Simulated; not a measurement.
The input, for the program:

```yaml
crystal:
  periodic: [false, false, false]
  atoms:
    - {symbol: Al, position_ang: [0.000000, 0.000000, 0.000000]}
    - {symbol: H, position_ang: [0.000000, 0.000000, 1.917000]}
basis:
  gaussian: {orbitals: def2-mTZVP}
total_charge: -1
magnetization: {spin_polarized: false, initial_magnetization: 2}
correlation: {active_space: {window: {electrons: 3, orbitals: 9}}}
scf: {lower_state_search: off}
```

```sh
$ dft run in.yaml --threads 1 --pin off --events-out ev --progress --plain --max-ram 2393MiB
```

(1) One thing in this input was set wrong on purpose, beside settings that are merely unusual. What is the gravest fault, and what does the program do?

## Answers

(1) Multiplicity of wrong parity. How the run ends: refused.
```
Error: a molecule whose nuclei and cores have a total charge of 14 cannot have a net charge of -1 together with 2 unpaired electrons
```

The run behind this (2 atoms in its input) lasted 0.03 s of wall time on one thread of Arm Neoverse V2. The host was shared, so the time is rough. The program was a development build.
